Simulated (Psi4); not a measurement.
**C2H3S− (SMILES C=C[S-]): BP86/aug-cc-pVDZ (sweep point 6)**

Aim: the vertical electron affinity of C2H3S− at BP86/aug-cc-pVDZ (sweep point 6), from 2 runs. 

Program for the calculation: Psi4 1.11.

4 further runs of the same task are left out: 4 set aside as unsound or not needed.

## Step 1: The molecule

The species is C2H3S− (6 atoms), meant as a singlet with charge -1. SMILES: `C=C[S-]`. The coordinates come from a GFN2-xTB relaxation.

Bond lengths: C1–C2 1.339 Å, C2–S3 1.705 Å, C1–H4 1.079 Å, C1–H5 1.084 Å, C2–H6 1.095 Å. Angles: C1–C2–S3 127.1°, C1–C2–H6 118.2°, S3–C2–H6 114.7°, C2–C1–H4 121.5°, C2–C1–H5 121.8°, H4–C1–H5 116.7°.

## Step 2: A single-point energy at BP86/aug-cc-pVDZ (sweep point 6)

Contents of run.py:

```python
import psi4

psi4.set_memory(1600000000)
psi4.set_num_threads(1)
psi4.core.set_output_file('psi4.out', False)

m = psi4.geometry("""
-1 1
C     -0.460730     0.221690    -0.536290
C      0.382310    -0.064990     0.464320
S      0.942830    -1.607330     0.925770
H     -0.871980    -0.551520    -1.166630
H     -0.761760     1.239390    -0.754870
H      0.769320     0.762760     1.067700
symmetry c1
""")

psi4.set_options({
    'basis': 'aug-cc-pVDZ',
    'puream': True,
    'scf_type': 'pk',
    'dft_radial_points': 99,
    'dft_spherical_points': 590,
})

e_tot, wfn = psi4.energy('bp86', molecule=m, return_wfn=True)
print(f'bp86 energy: {e_tot:.10f} Eh')
for k, v in sorted(psi4.core.scalar_variables().items()):
    print(f'{k:45s} {v:18.10f}')
```

Command:

```
$ python run.py
```

psi4.out:

```text
[...]
  Running in c1 symmetry.
[...]
  Nuclear repulsion =   85.287794415772723
[...]
  Multiplicity = 1
[...]
  Nalpha       = 16
  Nbeta        = 16
[...]
    Number of basis functions: 100
[...]
   @RKS iter   1:  -475.45253949729351    2.97016e-01   1.17766e-02 ADIIS/DIIS
[...]
   @RKS iter  11:  -476.28054448816340   -2.63656e-08   2.49486e-07 DIIS
[...]
    Orbital Energies [Eh]
    ---------------------
    Doubly Occupied:
       1A    -87.868728     2A     -9.746085     3A     -9.709231
       4A     -7.431291     5A     -5.454493     6A     -5.448219
       7A     -5.445926     8A     -0.524668     9A     -0.408504
      10A     -0.298178    11A     -0.221201    12A     -0.170506
      13A     -0.102025    14A     -0.087551    15A      0.021602
      16A      0.023868
[...]
  @RKS Final Energy:  -476.28054448816340
   => Energetics <=
    Nuclear Repulsion Energy =             85.2877944157727228
    One-Electron Energy =                -830.4281173801994100
    Two-Electron Energy =                 306.7253418671708687
    DFT Exchange-Correlation Energy =     -37.8655633909076030
    Empirical Dispersion Energy =           0.0000000000000000
    VV10 Nonlocal Energy =                  0.0000000000000000
    Total Energy =                       -476.2805444881634003
[...]
 Multipole Moments:
 ------------------------------------------------------------------------------------
     Multipole            Electronic (a.u.)      Nuclear  (a.u.)        Total (a.u.)
 ------------------------------------------------------------------------------------
 L = 1.  Multiply by 2.5417464519 to convert [e a0] to [Debye]
 Dipole X            :          1.8879266           -2.1487903           -0.2608637
 Dipole Y            :         -2.8988442            3.6294855            0.7306413
 Dipole Z            :          1.9034272           -2.1172779           -0.2138507
 Magnitude           :                                                    0.8047476
[...]
```

The script printed:

```text
bp86 energy: -476.2805444882 Eh
CURRENT ENERGY                                   -476.2805444882
CURRENT REFERENCE ENERGY                         -476.2805444882
DD SOLVATION ENERGY                                 0.0000000000
DFT FUNCTIONAL TOTAL ENERGY                      -476.2805444882
DFT TOTAL ENERGY                                 -476.2805444882
DFT VV10 ENERGY                                     0.0000000000
DFT XC ENERGY                                     -37.8655633909
GRID ELECTRONS ALPHA                               16.0000003264
GRID ELECTRONS BETA                                16.0000003264
GRID ELECTRONS TOTAL                               32.0000006528
NUCLEAR REPULSION ENERGY                           85.2877944158
ONE-ELECTRON ENERGY                              -830.4281173802
PCM POLARIZATION ENERGY                             0.0000000000
PE ENERGY                                           0.0000000000
SCF ITERATION ENERGY                             -476.2805444882
SCF ITERATIONS                                     11.0000000000
SCF TOTAL ENERGY                                 -476.2805444882
TWO-ELECTRON ENERGY                               306.7253418672
XC GRID RADIAL POINTS                              99.0000000000
XC GRID SPHERICAL POINTS                          590.0000000000
XC GRID TOTAL POINTS                           337642.0000000000
```

Wall time 16 s (1 thread of AMD EPYC 9R14 (Zen 4), shared host); peak memory 0.83 GiB.

## Step 3: Doublet [C2H3S]2−, same level

Contents of c2h3s.py:

```python
import psi4

psi4.set_memory('1600 MB')
psi4.set_num_threads(1)
psi4.core.set_output_file('run.log', False)

molecule = psi4.geometry("""
-2 2
C     -0.460730     0.221690    -0.536290
C      0.382310    -0.064990     0.464320
S      0.942830    -1.607330     0.925770
H     -0.871980    -0.551520    -1.166630
H     -0.761760     1.239390    -0.754870
H      0.769320     0.762760     1.067700
units angstrom
symmetry c1
""")

psi4.set_options(dict(reference='uks', puream=True, scf_type='pk', dft_radial_points=99, dft_spherical_points=590, maxiter=150))

result = psi4.energy("bp86/aug-cc-pVDZ", molecule=molecule)
print('E =', round(result, 9))
```

Command:

```
$ python c2h3s.py
```

run.log:

```text
[...]
  Running in c1 symmetry.
[...]
  Nuclear repulsion =   85.287794415772723
[...]
  Multiplicity = 2
[...]
  Nalpha       = 17
  Nbeta        = 16
[...]
    Number of basis functions: 100
[...]
   @UKS iter   1:  -474.82202402589138    9.27532e-01   1.37045e-02 DIIS/ADIIS
[...]
   @UKS iter  13:  -476.15203359797385   -7.55448e-08   8.42438e-07 DIIS
[...]
   @S^2 Observed:                7.501060199E-01
[...]
    Orbital Energies [Eh]
    ---------------------
    Alpha Occupied:
       1A    -87.771559     2A     -9.636292     3A     -9.597143
       4A     -7.334059     5A     -5.357037     6A     -5.350802
       7A     -5.349134     8A     -0.417012     9A     -0.302665
      10A     -0.189094    11A     -0.106554    12A     -0.062225
      13A      0.003143    14A      0.019159    15A      0.118405
      16A      0.126380    17A      0.176521
    Alpha Virtual:
      18A      0.189378    19A      0.199306    20A      0.228863
      21A      0.247025    22A      0.272891    23A      0.295944
      24A      0.296945    25A      0.303849    26A      0.312128
[...]
  @UKS Final Energy:  -476.15203359797385
   => Energetics <=
    Nuclear Repulsion Energy =             85.2877944157727228
    One-Electron Energy =                -833.6241827352067730
    Two-Electron Energy =                 310.1290376128649768
    DFT Exchange-Correlation Energy =     -37.9446828914047813
    Empirical Dispersion Energy =           0.0000000000000000
    VV10 Nonlocal Energy =                  0.0000000000000000
    Total Energy =                       -476.1520335979738547
[...]
 Multipole Moments:
 ------------------------------------------------------------------------------------
     Multipole            Electronic (a.u.)      Nuclear  (a.u.)        Total (a.u.)
 ------------------------------------------------------------------------------------
 L = 1.  Multiply by 2.5417464519 to convert [e a0] to [Debye]
 Dipole X            :          4.2702191           -2.1487903            2.1214288
 Dipole Y            :         -9.0319257            3.6294855           -5.4024402
 Dipole Z            :          3.9237978           -2.1172779            1.8065199
 Magnitude           :                                                    6.0786787
[...]
```

Standard output:

```text
E = -476.152033598
```

Wall time 25 s (1 thread of AMD EPYC 9R14 (Zen 4), shared host); peak memory 0.83 GiB.

## Step 4: Outcome

Level: BP86/aug-cc-pVDZ (sweep point 6).

```
                                                             quantity          value
                                         singlet C2H3S−: total energy  -476.28054 Eh
                                          singlet C2H3S−: HOMO energy        0.65 eV
                                          singlet C2H3S−: LUMO energy        2.96 eV
singlet C2H3S−: HOMO–LUMO gap (to an unbound level, set by the basis)        2.31 eV
                                      doublet [C2H3S]2−: total energy  -476.15203 Eh
                doublet [C2H3S]2−: HOMO energy (highest over α and β)        4.80 eV
                 doublet [C2H3S]2−: LUMO energy (lowest over α and β)        5.15 eV
                                              doublet [C2H3S]2−: ⟨S²⟩          0.750
                  vertical electron affinity (to the doublet dianion)      -3.497 eV
```

In words: The dianion lies 3.50 eV (337 kJ/mol) above the anion: the electron isn't bound at this level, and such a value depends on the basis. The HOMO (singlet C2H3S−) lies at positive energy, 0.65 eV, as semi-local functionals often give for anions; only total energies tell whether the electron is bound. 
